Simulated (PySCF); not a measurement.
## XPS shifts beside NMR shieldings

N-methylacrylamide, C4H7NO.
Numbering: `[CH2:1]=[CH:2][C:3](=[O:4])[NH:5][CH3:6]`

Geometry (GFN2-xTB, Å), atoms numbered from 1 in this order:
```
atom  x, y, z in Å
C1     2.3869    0.3192    1.0186
C2     1.4847    0.2406    0.0528
C3     0.0553   -0.0166    0.3662
O4    -0.3674   -0.1664    1.4960
N5    -0.7451   -0.0691   -0.7286
C6    -2.1628   -0.3101   -0.6421
H7     2.0803    0.1945    2.0444
H8     3.4303    0.5038    0.8286
H9     1.7497    0.3609   -0.9891
H10   -0.3485    0.0605   -1.6451
H11   -2.7257    0.5270   -1.0609
H12   -2.4075   -0.4181    0.4137
H13   -2.4345   -1.2257   -1.1722
```

Binding energies: delta-SCF UKS SCAN, pcX-2 on the ionised atom, pcseg-1 elsewhere, spin-free X2C (PySCF 2.14.0). Shieldings: GIAO PBE0/pcSseg-1, non-relativistic, same geometry.

| atom | isotropic shielding (ppm) |
| --- | --- |
| C1 | 49.8 |
| C2 | 49.9 |
| C3 | 21.8 |
| C6 | 160.5 |

Question: What are the C 1s binding energies of these atoms?

Answer: 
```
atom            environment  C 1s (eV)  isotropic shielding (ppm)
  C1   terminal =CH2 carbon     290.46                       49.8
  C2       alkene CH carbon     290.78                       49.9
  C6        N-methyl carbon     291.81                      160.5
  C3  amide carbonyl carbon     293.43                       21.8
```

Question: Among the listed atoms, is the one with the highest binding energy also the least shielded?

Answer: Yes: C3 has both (293.43 eV, 21.8 ppm).

By binding energy: C1 < C2 < C6 < C3. By shielding: C3 < C1 ≈ C2 < C6.

Isolated species at its GFN2-xTB geometry (one conformer only).

Run times: of two timed runs behind this (inputs of 13 atoms), the shorter took 9.7 s of wall time and the longer 48 s, on one thread (processor not recorded). Among them: PBE0/pcSseg-1 NMR shielding, 9.7 s.
